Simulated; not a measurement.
Input file:

```yaml
crystal:
  periodic: [false, false, false]
  atoms:
    - {symbol: O, position_ang: [-1.199219, -0.029147, 0.000000]}
    - {symbol: H, position_ang: [-1.448529, 0.897428, 0.000000]}
    - {symbol: H, position_ang: [-0.158219, -0.029147, 0.000000]}
    - {symbol: C, position_ang: [1.423781, -0.029147, 0.000000]}
    - {symbol: H, position_ang: [1.838249, -0.029147, 0.996161]}
    - {symbol: H, position_ang: [1.838249, -0.029147, -0.996161]}
basis:
  gaussian: {orbitals: cc-pVDZ, point_charges: [{charge: 0.50, position_ang: [6.438, -0.805, -0.445]}]}
magnetization: {spin_polarized: false, initial_magnetization: 2}
correlation: {active_space: {ras: {orbitals: [8, 2, 38], electrons: 18, max_holes: 2, max_particles: 2}, fixed_orbitals: true}}
accuracy: high
scf: {lower_state_search: off}
```

```sh
$ dft run in.yaml --threads 1 --pin off --events-out ev --progress --plain --max-ram 2393MiB
```

The program prints:

```
these checks for a lower state are left out or cut short: stability, starts, cluster_reference, orbital_swaps, neighbouring_geometries, increment
1007 factors; integrals over basis functions are off by at most 3.6e-9 eV
mean field evaluation 1: about -3124.8249 eV, gradient 3.0e1 eV
mean field evaluation 2: about -3124.8253 eV, gradient 3.0e1 eV
mean field evaluation 4: about -3127.1200 eV, gradient 3.3e0 eV
mean field evaluation 8: about -3127.1956 eV, gradient 5.4e-4 eV
mean field -3127.19560828 eV, -114.9223189151 hartree, gradient 1.2e-8 eV, S^2 2.000000; 0 other end points of the search recorded, 0 dependent functions left out
reference -3127.19560828 eV, -114.9223189151 hartree; 10, 8 occupied and 38, 40 virtual orbitals, 1007 factors
state -3135.87083224 eV, -115.2411275154 hartree
Total energy: -3135.87083224 eV, -115.2411275154 hartree
Checks for a lower state left out: stability, starts, cluster_reference, orbital_swaps, neighbouring_geometries, increment
```

Ran on 1 thread of Intel Xeon Platinum 8175M, shared host: 30 s wall, 0.25 GiB peak host memory.
